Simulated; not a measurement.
C4H7Cl can be A, `C=CC(C)Cl`, or B, `C/C=C/CCl`.

Calculated with an electronic-structure code (gas phase, PBE0-D4/def2-TZVP geometries, no zero-point term in ΔE). CBS: MP2 limit from def2 TZ/QZ plus the TZ coupled-cluster correction, frozen cores. Functionals use def2-TZVPP. B3LYP here is the variant with VWN-RPA as its local correlation; programs differ in this. One conformer a species, not always the lowest.

Task: Which isomer does CCSD(T)/CBS put lower? Give the gap. (Estimate.)

Result: The calculation gave: A, by 1.2 kJ/mol. So small a gap doesn't settle the order.

Task: Give E(B) − E(A) in kJ/mol with LDA (SPW92), PBE-D4, CCSD(T)/def2-SVP, B3LYP, BLYP-D4, CCSD/def2-TZVPP, r2SCAN-D4. (Estimate.)

Result: The calculation gave: LDA (SPW92) -4.3, PBE-D4 -4.7, CCSD(T)/def2-SVP 3.2, B3LYP -6.7, BLYP-D4 -2.8, CCSD/def2-TZVPP -0.2, r2SCAN-D4 -2.8. The order is the other way round with LDA (SPW92), PBE-D4, B3LYP, BLYP-D4, r2SCAN-D4.

Task: Does the order hold for the free energy at 298.15 K (harmonic terms from PBE0-D4)? (Best estimate.)

Result: The calculation gave: Too close to call: G(B) − G(A) = +0.3 kJ/mol, for one conformer each.

Largest T1 diagnostic: 0.010.

The D4 term adds +3.6 kJ/mol with B3LYP and +1.9 kJ/mol with PBE0; it sums over pairs of atoms, weighted by their polarisabilities, and B3LYP, whose exchange is more repulsive, gets the larger term. In def2-TZVPP, CCSD(T) changes the Hartree–Fock value by +5.5 kJ/mol (the triples alone add +1.0 kJ/mol) and MP2 changes it by +6.4 kJ/mol.

Wall-clock times of runs on species here (12 atoms): BLYP-D4/def2-TZVPP single point (2 runs), 1.9 to 2.2 s each; PBE0-D4/def2-TZVPP single point (2 runs), 2.8 to 3.2 s each; PBE0-D4/def2-TZVP relaxation (2 runs), 23 to 30 s each; CCSD(T)/def2-TZVPP single point (2 runs), 2.7 to 3.1 min each. They ran on 4 threads of Arm Neoverse V1. The hosts were shared, so the times are rough. The program was a development build.
